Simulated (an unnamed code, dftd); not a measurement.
Reaction: ClF (SMILES FCl) → ClF+ (parent SMILES FCl, doublet) + e-
Each species at its own B3LYP-D3(BJ)/def2-TZVP minimum (unnamed code).

Wanted: adiabatic ionisation energy (0 K, harmonic B3LYP-D3(BJ) zero-point energies), in eV. Open shells are spin-unrestricted; no spin-orbit coupling. Cores are frozen in correlated methods. Rows without X2C or -DK are non-relativistic. CBS(X,Y): correlation extrapolated as X^-3, Hartree-Fock from the larger set (Q,5: extrapolated as (X+1)exp(-9√X)). A bracket is a step between two methods taken in the basis named. Functionals run without relativity, which enters their misses. Double hybrids freeze cores in their MP2 part. '+ core + X2C': CCSD(T) terms for core correlation (cc-pwCVTZ, 1s frozen past Ne) and scalar relativity (cc-pVTZ-DK).

Compared with CCSD(T)/CBS(cc-pV(Q+d)Z,cc-pV(5+d)Z) + [CCSDT(Q) - CCSD(T)]/cc-pV(T+d)Z + [CCSDTQ - CCSDT(Q)]/cc-pV(D+d)Z + core + X2C (unnamed code).

**Question.** Rank these levels by how close they come to it, closest first: B2GP-PLYP-D3(BJ)/def2-TZVPD (unnamed code + dftd3); r2SCAN/def2-TZVPD (unnamed code); CCSD/CBS(cc-pV(T+d)Z,cc-pV(Q+d)Z) (unnamed code); B3LYP-D4/def2-TZVPD (unnamed code + dftd4).

**Answer.** CCSD/CBS(cc-pV(T+d)Z,cc-pV(Q+d)Z) (12.71 eV, difference 0.01), B3LYP-D4/def2-TZVPD (12.61 eV, difference -0.09), B2GP-PLYP-D3(BJ)/def2-TZVPD (12.56 eV, difference -0.14), r2SCAN/def2-TZVPD (12.44 eV, difference -0.26)
